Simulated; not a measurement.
Al3Ru: from a trial structure to a relaxed crystal

Computed with DFT PBE, scalar-relativistic, plane waves, PAW. Cutoff 420 eV, Γ-centred k mesh, Gaussian smearing, no spin polarisation in the final step.

The start puts Al3Ru on the sites of a reported K3N cell (P6_3/mcm, No. 193), with Ru in place of N, Al in place of K, at a guessed volume.

```
CELL_PARAMETERS angstrom
5.41779 0.00000 0.00000
-2.70890 4.69194 0.00000
0.00000 0.00000 5.27467
ATOMIC_POSITIONS crystal
Al 0.26000 0.00000 0.25000
Al 0.26000 0.26000 0.75000
Al 0.00000 0.26000 0.25000
Al 0.74000 0.00000 0.75000
Al 0.74000 0.74000 0.25000
Al 0.00000 0.74000 0.75000
Ru 0.00000 0.00000 0.00000
Ru 0.00000 0.00000 0.50000
```

Cell and atoms relax at zero pressure; the relaxation can't lower the symmetry of the start. After a coarse first stage the cell is made exact in the group found at 0.06 Å.

Energies over the elements count from the elements' standard structures at the same level, with no empirical corrections.

What does it relax into?

It keeps P6_3/mcm (No. 193), but not the shape of the type it started on. Conventional cell: a = 5.037 Å, c = 5.682 Å. Al has 4 Al at 2.58 Å, 2 Ru at 2.62 Å, 2 Al at 2.91 Å and 2 Ru at 3.17 Å; Ru is coordinated by 6 Al at 2.62 Å, 2 Ru at 2.84 Å and 6 Al at 3.17 Å.

```xyz
8
Lattice="5.0371 0.0000 0.0000 -2.5185 4.3622 0.0000 0.0000 0.0000 5.6821" Properties=species:S:1:pos:R:3 pbc="T T T"
Al    2.2069    0.0000    1.4205
Al    1.1034    1.9112    4.2616
Al   -1.1034    1.9112    1.4205
Al    2.8302    0.0000    4.2616
Al    1.4151    2.4510    1.4205
Al   -1.4151    2.4510    4.2616
Ru    0.0000    0.0000    0.0000
Ru    0.0000    0.0000    2.8411
```

What are its volume, energy, density and gap?

The volume per atom is 15.61 Å³, the density is 4.84 g/cm³ and the energy over the elements is -0.07 eV/atom. The gap on the 12×12×8 mesh is 0 eV (a metal).

The final run used a 12×12×8 mesh on its 8-atom cell and 0.10 eV smearing. For metals, differences of a few meV/atom aren't resolved. A structure relaxed within its symmetry needn't be a true minimum.

Cost: 3 runs of about 3.9 core-minutes in all, on Intel Xeon Platinum 8259CL (Skylake/Cascade Lake) (shared hosts).